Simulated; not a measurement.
Reactions of C4H6O, SMILES `C=C=CCO`.

Computed with an electronic-structure code on PBE0-D4/def2-TZVP structures; ΔE is electronic, products minus reactants. CCSD(T)/CBS adds triple-zeta CCSD(T) − MP2 to the extrapolated MP2 energy (def2 sets, frozen cores). This one scheme is used for every species. DFT in def2-TZVPP. Each species was taken in one conformer, which may not be the lowest.

| reaction | CCSD(T)/CBS(def2) (kcal/mol) |
| --- | --- |
| `C=C=CCO` + H₂S → `C=C=CS` + CH₃OH | ? |
| `C=C=CCO` + HCl → `C=C=CCl` + CH₃OH | 11.8 |
| `C=C=CCO` + dimethylamine → `CN(C)CO` + `C=C=C` | -0.2 |
| `C=C=CCO` + `PS` → `OCSP` + `C=C=C` | 2.7 |

(1) Fill in the missing values. (An estimate is asked.)

Largest T1 diagnostic: 0.013, for `OCSP`.

Answers

(1) The calculation gave: `C=C=CCO` + H₂S → `C=C=CS` + CH₃OH: +6.4 kcal/mol.

Wall-clock times of runs on species here: PBE0-D4/def2-TZVP vibrational analysis (11 runs), 1.5 s to 4.5 min each. They ran on 2 to 4 threads of various AMD EPYC, Arm Neoverse and Intel Xeon processors (where recorded). Some shared hosts; development build.
